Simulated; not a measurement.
Species: methoxy(dimethyl)borane, C₃H₉BO, net charge 0, singlet state. SMILES: COB(C)C
Coordinates optimised at B3LYP-D3(BJ)/def2-TZVP:
```
B
O 1 1.3630
C 2 1.4212 1 122.88
H 3 1.0888 2 107.58 1 179.50
H 3 1.0924 4 108.98 2 120.76
H 3 1.0924 4 108.97 5 118.54
C 1 1.5715 2 116.45 3 179.98
H 7 1.0905 1 113.30 2 -0.15
H 7 1.0955 8 108.51 1 123.00
H 7 1.0955 8 108.49 9 114.06
C 1 1.5795 2 121.17 3 -0.03
H 11 1.0902 1 112.80 2 -179.82
H 11 1.0955 12 107.70 1 -123.24
H 11 1.0956 12 107.68 13 -113.62
```

Wanted: enthalpy of formation at 298 K, in kcal/mol. Set-up: non-relativistic; valence correlation only; open shells spin-unrestricted; spin-orbit terms left out; no dispersion term unless named. CBS(X,Y): correlation extrapolated as X^-3; Hartree-Fock from the larger set. First-principles rows: single points at B3LYP-D3(BJ) geometries, with unscaled harmonic terms from B3LYP/6-31G* at its own minima, enthalpies of formation by atomisation with measured atoms.

```json
[
 {"species": "COB(C)C", "coefficient": "+1", "E at B3LYP/STO-3G, Eh": "-217.11655", "E at PBE/def2-TZVPD, Eh": "-219.65035", "H(298 K) - E, kcal/mol": "81.25"},
 {"species": "B atom", "coefficient": "-1", "E at B3LYP/STO-3G, Eh": "-24.28154", "E at PBE/def2-TZVPD, Eh": "-24.61015", "H(298 K) - E, kcal/mol": "-"},
 {"species": "C atom", "coefficient": "-3", "E at B3LYP/STO-3G, Eh": "-37.35240", "E at PBE/def2-TZVPD, Eh": "-37.79605", "H(298 K) - E, kcal/mol": "-"},
 {"species": "H atom", "coefficient": "-9", "E at B3LYP/STO-3G, Eh": "-0.46753", "E at PBE/def2-TZVPD, Eh": "-0.49962", "H(298 K) - E, kcal/mol": "-"},
 {"species": "O atom", "coefficient": "-1", "E at B3LYP/STO-3G, Eh": "-74.03486", "E at PBE/def2-TZVPD, Eh": "-75.01069", "H(298 K) - E, kcal/mol": "-"}
]
```

The atoms take no thermal term, since their enthalpies of formation at 0 K are used: the result is the sum of coefficient times E, plus the molecule's thermal term, plus number times (enthalpy of formation minus H(298) - H(0)) over the atoms. Measured values of the atoms (G2/97 table in ASE), kcal/mol:

```csv
atom,number,enthalpy of formation of the gas at 0 K,H(298) - H(0) of the element's standard state
B,1,136.20,0.29
C,3,169.98,0.25
H,9,51.63,1.01
O,1,58.99,1.04
```

Coupled cluster is a level with limits of its own, used here on species with T1 under 0.025 (0.045 for open shells) and stable references: CCSD(T)/CBS(cc-pVTZ,cc-pVQZ). Value to compare with, CCSD(T)/CBS(cc-pVTZ,cc-pVQZ): -87.2 kcal/mol. 1 Eh = 627.5095 kcal/mol.

Question: Compute it at each level from the table, and compare with CCSD(T)/CBS(cc-pVTZ,cc-pVQZ).

Answer: 
- B3LYP/STO-3G: the sum of coefficient times E is -2.53518 Eh, or -1590.85 kcal/mol; the thermal terms add 81.25; the atoms' measured terms add 1158.63. Result: -351.0 kcal/mol. Its difference against CCSD(T)/CBS(cc-pVTZ,cc-pVQZ) is -263.8 kcal/mol.
- PBE/def2-TZVPD: the sum of coefficient times E is -2.14478 Eh, or -1345.87 kcal/mol; the thermal terms add 81.25; the atoms' measured terms add 1158.63. Result: -106.0 kcal/mol. Its difference against CCSD(T)/CBS(cc-pVTZ,cc-pVQZ) is -18.8 kcal/mol.
